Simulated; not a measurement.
System: antifluorite Mg2Sn. Method: HSE06 (PAW).

Numerical settings: plane-wave cutoff 520 eV, 8×8×8 k mesh, scalar-relativistic PAW data made under PBE.

Computed at the level's own relaxed cell.

Elastic tensor (GPa, Voigt notation, ions relaxed):

```
   85.9    24.8    24.8     0.0     0.0     0.0
   24.8    85.9    24.8     0.0     0.0     0.0
   24.8    24.8    85.9     0.0     0.0     0.0
    0.0     0.0     0.0    38.3     0.0     0.0
    0.0     0.0     0.0     0.0    38.3     0.0
    0.0     0.0     0.0     0.0     0.0    38.3
```

Work out the Voigt, Reuss and Hill averages of the bulk and shear moduli, Young's modulus and Poisson's ratio from the printed constants.

K_V = [C11 + C22 + C33 + 2(C12 + C13 + C23)]/9 = [257.7 + 2 × 74.4]/9 = 45.2 GPa. G_V = [257.7 − 74.4 + 3 × 114.9]/15 = 35.2 GPa. From the compliances S = C⁻¹, K_R = 45.2 and G_R = 34.8 GPa. Hill means: K = 45.2, G = 35.0 GPa. E = 9KG/(3K + G) = 83 GPa, ν = (3K − 2G)/(6K + 2G) = 0.19, K/G = 1.29.

Note: the run passed through a metallic state, so it can have ended on another state than the lowest.

Computed values are for the static lattice.
